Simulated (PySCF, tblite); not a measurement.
# CH₃F: protonation

Aim: compute the protonation of CH₃F (`CF`).

Programs: tblite 0.8.0 and PySCF 2.14.0, with routines of our own; each step states its level. All values are computed. Atoms count from 0.

## (1) The starting structure

5 atoms, charge 0, multiplicity 1; geometry from: start built from the parent or by distance geometry.

## (2) Geometry optimisation with GFN2-xTB

The job: settings as JSON, then the geometry in Å.

```
{"job": {"kind": "relax", "xc": "GFN2-xTB", "basis": "xTB"}, "charge": 0, "multiplicity": 1}
C     -0.044800    -0.003800    -0.024800
F      1.296700    -0.156500    -0.130200
H     -0.316000    -0.176800     1.049800
H     -0.285700     1.068400    -0.321200
H     -0.633000    -0.725600    -0.608100
```

Command:

```
OMP_NUM_THREADS=1 python redox_run.py task.json out
```

The driver reads the jobs from task.json and runs them one after another.

Log:

```text
step      E/eV     max force
  0    -228.30987    1.652
  1    -228.36415    0.607
  2    -228.38106    0.375
  3    -228.38720    0.295
  4    -228.39222    0.181
  5    -228.39412    0.140
  6    -228.39483    0.048
  7    -228.39493    0.036
  8    -228.39500    0.025
  9    -228.39504    0.017
 10    -228.39505    0.007
```

Step by step:

```
step  energy from step 0 (eV)  largest force (eV/Å)
   0                   0.0000                1.6516
   1                  -0.0543                0.6073
   2                  -0.0712                0.3750
   3                  -0.0773                0.2953
   4                  -0.0824                0.1813
   5                  -0.0842                0.1402
   6                  -0.0850                0.0483
   7                  -0.0851                0.0356
   8                  -0.0851                0.0252
   9                  -0.0852                0.0175
  10                  -0.0852                0.0071
```

Close pairs (by a distance rule), those that changed most:

```csv
bond,before (Å),after (Å),change (Å)
C0–H3,1.138,1.091,-0.048
C0–H2,1.122,1.091,-0.031
C0–F1,1.354,1.364,+0.010
C0–H4,1.099,1.091,-0.008
```

The final coordinates are the input of the step that follows.

## (3) Vibrational analysis with GFN2-xTB

The job: settings as JSON, then the geometry in Å.

```
{"job": {"kind": "ir", "xc": "GFN2-xTB", "basis": "xTB"}, "charge": 0, "multiplicity": 1}
C     -0.065268     0.011107     0.000930
F      1.276653    -0.182344    -0.151124
H     -0.312643    -0.145413     1.051485
H     -0.296627     1.032212    -0.304243
H     -0.584871    -0.709857    -0.631419
```

Log:

```text
mode    cm-1     km/mol
  1    1059.6     78.05
  2    1132.7      1.98
  3    1132.8      1.99
  4    1386.8      0.09
  5    1448.5      5.94
  6    1448.7      5.92
  7    2999.1     22.88
  8    3005.3     21.76
  9    3006.3     21.76
ZPE 99.409  H(298)-E 109.569  G(298)-E 43.192 kJ/mol  S 222.63 J/(mol K)
```

Which atoms move in the most intense modes:

```csv
cm⁻¹,km/mol,atoms
1060,78.0,"C0 50 %, F1 44 %"
1133,2.0,"H3 46 %, C0 18 %, H2 16 %, H4 16 %"
1133,2.0,"H4 36 %, H2 36 %, C0 18 %"
1448,5.9,"H3 46 %, H2 37 %, H4 13 %"
1449,5.9,"H4 51 %, H2 26 %, H3 18 %"
2999,22.9,"H4 43 %, H2 28 %, H3 27 %"
3005,21.8,"H4 50 %, H2 24 %, H3 17 %"
3006,21.8,"H3 49 %, H2 42 %"
```

## (4) Optimising the geometry at PBE0-D3(BJ)/def2-SVP

The job: settings as JSON, then the geometry in Å.

```
{"job": {"xc": "PBE0", "basis": "def2-SVP", "d3": "d3bj", "grid": 1, "kind": "geom"}, "charge": 0, "multiplicity": 1}
C     -0.065268     0.011107     0.000930
F      1.276653    -0.182344    -0.151124
H     -0.312643    -0.145413     1.051485
H     -0.296627     1.032212    -0.304243
H     -0.584871    -0.709857    -0.631419
```

Log:

```text
step   0  E = -139.48339821  max force = 0.015124
step   1  E = -139.48421052  max force = 0.001483
step   2  E = -139.48421729  max force = 0.000078
optimisation converged
```

Run time: 1.3 s. Hardware: 1 thread of Arm Neoverse V1, shared host.

The steps of the relaxation:

| step | energy from step 0 (eV) | largest force component (eV/Å) |
| --- | --- | --- |
| 0 | 0.0000 | 0.7777 |
| 1 | -0.0221 | 0.0763 |
| 2 | -0.0223 | 0.0040 |

Close pairs (by a distance rule), those that changed most:

```
 bond  before (Å)  after (Å)  change (Å)
C0–H3       1.091      1.103      +0.012
C0–H2       1.091      1.103      +0.012
C0–H4       1.091      1.103      +0.012
C0–F1       1.364      1.363      -0.001
```

The final coordinates are the input of the step that follows.

```csv
at the end point,value
point group (found at 0.08 Å tolerance),C3v
"rotational constants (GHz, main isotopes)","155.7, 26.121, 26.121"
dipole moment (D),1.74
```

## (5) Harmonic vibrations (CH₃F): PBE0-D3(BJ)/def2-SVP

The job: settings as JSON, then the geometry in Å.

```
{"job": {"xc": "PBE0", "basis": "def2-SVP", "d3": "d3bj", "grid": 2, "kind": "hessian"}, "charge": 0, "multiplicity": 1}
C     -0.041434     0.007445    -0.001162
F      1.300098    -0.174092    -0.162074
H     -0.319931    -0.146490     1.054752
H     -0.322244     1.031524    -0.298881
H     -0.597693    -0.711297    -0.625802
```

Log:

```text
coarse grid: 4032 points
cycle   1  E = -139.4353058382  dE =  1.553e-03  |g| = 4.253e-01  |ddm| = 1.906e+00
cycle   2  E = -139.4151842290  dE =  2.012e-02  |g| = 5.647e-01  |ddm| = 6.611e-01
cycle   3  E = -139.4651781096  dE = -4.999e-02  |g| = 2.900e-02  |ddm| = 3.704e-01
cycle   4  E = -139.4653260689  dE = -1.480e-04  |g| = 1.018e-02  |ddm| = 2.584e-02
cycle   5  E = -139.4653510401  dE = -2.497e-05  |g| = 2.538e-03  |ddm| = 1.035e-02
cycle   6  E = -139.4653524209  dE = -1.381e-06  |g| = 8.661e-05  |ddm| = 2.017e-03
final grid: 38928 points
cycle   7  E = -139.4841724687  dE = -8.962e-06  |g| = 5.382e-03  |ddm| = 9.762e-03
cycle   8  E = -139.4841695796  dE =  2.889e-06  |g| = 6.822e-03  |ddm| = 8.086e-03
cycle   9  E = -139.4841787118  dE = -9.132e-06  |g| = 5.430e-04  |ddm| = 4.379e-03
cycle  10  E = -139.4841787677  dE = -5.589e-08  |g| = 7.865e-05  |ddm| = 4.799e-04
cycle  11  E = -139.4841787688  dE = -1.033e-09  |g| = 7.045e-06  |ddm| = 4.818e-05
cycle  12  E = -139.4841787688  dE = -8.811e-12  |g| = 6.269e-07  |ddm| = 6.248e-06
converged SCF energy = -139.4841787688

mode    cm-1
  1    1141.3
  2    1200.5
  3    1200.7
  4    1469.1
  5    1469.1
  6    1493.6
  7    3036.7
  8    3136.6
  9    3136.8
ZPE 103.384  H(298)-E 113.486  G(298)-E 47.152 kJ/mol  S 222.49 J/(mol K)
```

Run time: 6.1 s. Hardware: 1 thread of Arm Neoverse V1, shared host; peak memory 0.54 GiB.

Zero-point energy 103.38 kJ/mol (xTB gave 99.41).

## (6) Single point (CH3F): M06-2X/def2-TZVP

Geometry: PBE0-D3(BJ)/def2-SVP.

The job: settings as JSON, then the geometry in Å.

```
{"job": {"kind": "sp", "xc": "M06-2X", "basis": "def2-TZVP", "grid": 3}, "charge": 0, "multiplicity": 1}
C     -0.041434     0.007445    -0.001162
F      1.300098    -0.174092    -0.162074
H     -0.319931    -0.146490     1.054752
H     -0.322244     1.031524    -0.298881
H     -0.597693    -0.711297    -0.625802
```

Log:

```text
coarse grid: 17896 points
cycle   1  E = -139.7133190450  dE =  3.156e-02  |g| = 4.022e-01  |ddm| = 1.335e+00
cycle   2  E = -139.7102246194  dE =  3.094e-03  |g| = 4.710e-01  |ddm| = 4.096e-01
cycle   3  E = -139.7411463218  dE = -3.092e-02  |g| = 2.281e-02  |ddm| = 1.936e-01
cycle   4  E = -139.7412262584  dE = -7.994e-05  |g| = 4.814e-03  |ddm| = 1.258e-02
cycle   5  E = -139.7412312702  dE = -5.012e-06  |g| = 1.625e-03  |ddm| = 4.961e-03
final grid: 57808 points
cycle   6  E = -139.7414992161  dE = -3.776e-06  |g| = 1.309e-03  |ddm| = 4.460e-03
cycle   7  E = -139.7414994109  dE = -1.948e-07  |g| = 9.655e-04  |ddm| = 1.425e-03
cycle   8  E = -139.7414996149  dE = -2.039e-07  |g| = 7.983e-05  |ddm| = 5.324e-04
cycle   9  E = -139.7414996168  dE = -1.950e-09  |g| = 5.879e-05  |ddm| = 9.317e-05
converged SCF energy = -139.7414996168
```

Wall time 1.8 s (1 thread of Arm Neoverse V1, shared host).

## (7) Relaxing the molecule with GFN2-xTB

This step treats CH₄F+, `C[FH+]`.

The job: settings as JSON, then the geometry in Å.

```
{"job": {"kind": "relax", "xc": "GFN2-xTB", "basis": "xTB"}, "charge": 1, "multiplicity": 1}
C     -0.025200     0.001300    -0.006400
F      1.289400    -0.165400    -0.185100
H     -0.302500    -0.154100     1.057900
H     -0.324700     1.046100    -0.319500
H     -0.600900    -0.715100    -0.614500
H      1.687100     0.397600    -0.739000
```

Log:

```text
step      E/eV     max force
  0    -226.51427    4.921
  1    -226.90290    1.676
  2    -226.94363    0.600
  3    -226.96271    0.721
  4    -226.98218    0.716
  5    -227.00343    0.438
  6    -227.01332    0.333
  7    -227.02230    0.313
  8    -227.02828    0.275
  9    -227.03256    0.251
 10    -227.03631    0.180
 11    -227.03873    0.127
 12    -227.03972    0.103
 13    -227.04026    0.081
 14    -227.04064    0.058
 15    -227.04086    0.050
 16    -227.04098    0.044
 17    -227.04105    0.031
 18    -227.04110    0.027
 19    -227.04116    0.037
 20    -227.04128    0.056
 21    -227.04153    0.078
 22    -227.04199    0.090
 23    -227.04242    0.111
 24    -227.04315    0.111
 25    -227.04416    0.107
 26    -227.04483    0.192
 27    -227.04561    0.127
 28    -227.04624    0.180
 29    -227.04683    0.103
 30    -227.04724    0.072
 31    -227.04770    0.035
 32    -227.04788    0.017
 33    -227.04791    0.011
 34    -227.04789    0.035
 35    -227.04792    0.008
```

Relaxation path: (not every step is listed)

```csv
step,energy from step 0 (eV),largest force (eV/Å)
0,0.0000,4.9215
1,-0.3886,1.6765
2,-0.4294,0.5998
3,-0.4484,0.7213
4,-0.4679,0.7156
5,-0.4892,0.4384
6,-0.4990,0.3326
7,-0.5080,0.3128
8,-0.5140,0.2749
10,-0.5220,0.1802
12,-0.5254,0.1030
14,-0.5264,0.0577
16,-0.5267,0.0440
18,-0.5268,0.0272
20,-0.5270,0.0564
22,-0.5277,0.0895
24,-0.5289,0.1109
26,-0.5306,0.1919
28,-0.5320,0.1797
30,-0.5330,0.0720
31,-0.5334,0.0351
32,-0.5336,0.0169
33,-0.5336,0.0114
34,-0.5336,0.0346
35,-0.5336,0.0081
```

Close pairs (by a distance rule), those that changed most:

| bond | before (Å) | after (Å) | change (Å) |
| --- | --- | --- | --- |
| C0–F1 | 1.337 | 1.475 | +0.138 |
| F1–H5 | 0.884 | 0.971 | +0.087 |
| C0–H3 | 1.131 | 1.089 | -0.042 |
| C0–H2 | 1.111 | 1.090 | -0.021 |
| C0–H4 | 1.102 | 1.089 | -0.013 |

The end geometry stands in the next job.

## (8) Vibrational analysis with GFN2-xTB

The job: settings as JSON, then the geometry in Å.

```
{"job": {"kind": "ir", "xc": "GFN2-xTB", "basis": "xTB"}, "charge": 1, "multiplicity": 1}
C     -0.144702     0.043514     0.023291
F      1.323221     0.031023    -0.122929
H     -0.343617    -0.206021     1.065344
H     -0.474245     1.051467    -0.223241
H     -0.530036    -0.712722    -0.658518
H      1.892519     0.203155    -0.890462
```

Log:

```text
mode    cm-1     km/mol
  1     179.4    334.10
  2     599.5    263.48
  3     781.7    161.39
  4    1054.2      0.77
  5    1056.4      2.81
  6    1318.7     29.07
  7    1342.0     47.31
  8    1359.3     60.46
  9    3018.4      6.74
 10    3041.5     36.80
 11    3049.6     25.55
 12    3139.9    398.05
ZPE 119.271  H(298)-E 131.617  G(298)-E 57.959 kJ/mol  S 247.05 J/(mol K)
```

Which atoms move in the most intense modes:

```
cm⁻¹  km/mol                      atoms
 179   334.1                    H5 79 %
 600   263.5                    H5 86 %
 782   161.4           C0 51 %, F1 43 %
1319    29.1  H4 31 %, H3 30 %, H2 29 %
1342    47.3           H4 44 %, H3 42 %
1359    60.5  H2 53 %, H3 22 %, H4 20 %
3042    36.8  H2 58 %, H3 18 %, H4 14 %
3140   398.1                    H5 95 %
```

## (9) Relaxing the molecule at PBE0-D3(BJ)/def2-SVP

This step treats CH₄F+, `C[FH+]`.

Settings changed since step 8:

```diff
@@ -1,2 +1,2 @@
-{"job": {"kind": "ir", "xc": "GFN2-xTB", "basis": "xTB"}, "charge": 1, "multiplicity": 1}
+{"job": {"xc": "PBE0", "basis": "def2-SVP", "d3": "d3bj", "grid": 1, "kind": "geom"}, "charge": 1, "multiplicity": 1}
 C     -0.144702     0.043514     0.023291
```

Log:

```text
step   0  E = -139.71362574  max force = 0.037597
step   1  E = -139.71962073  max force = 0.010061
step   2  E = -139.72010805  max force = 0.006284
step   3  E = -139.72023460  max force = 0.002580
step   4  E = -139.72025071  max force = 0.001261
step   5  E = -139.72025753  max force = 0.000368
optimisation converged
```

Run time: 2.7 s. Hardware: 1 thread of Arm Neoverse V1, shared host.

Along the way:

| step | energy from step 0 (eV) | largest force component (eV/Å) |
| --- | --- | --- |
| 0 | 0.0000 | 1.9333 |
| 1 | -0.1631 | 0.5174 |
| 2 | -0.1764 | 0.3231 |
| 3 | -0.1798 | 0.1327 |
| 4 | -0.1803 | 0.0648 |
| 5 | -0.1805 | 0.0189 |

Distances of close pairs at the start and the end, largest changes first:

```
 bond  before (Å)  after (Å)  change (Å)
C0–F1       1.475      1.576      +0.101
F1–H5       0.971      0.953      -0.018
C0–H4       1.089      1.095      +0.007
C0–H3       1.089      1.095      +0.007
C0–H2       1.090      1.095      +0.005
```

The next job starts from the end point, and lists it.

```csv
at the end point,value
point group (found at 0.08 Å tolerance),Cs
"rotational constants (GHz, main isotopes)","122.2, 19.998, 19.513"
```

[end of part 1 of 2]
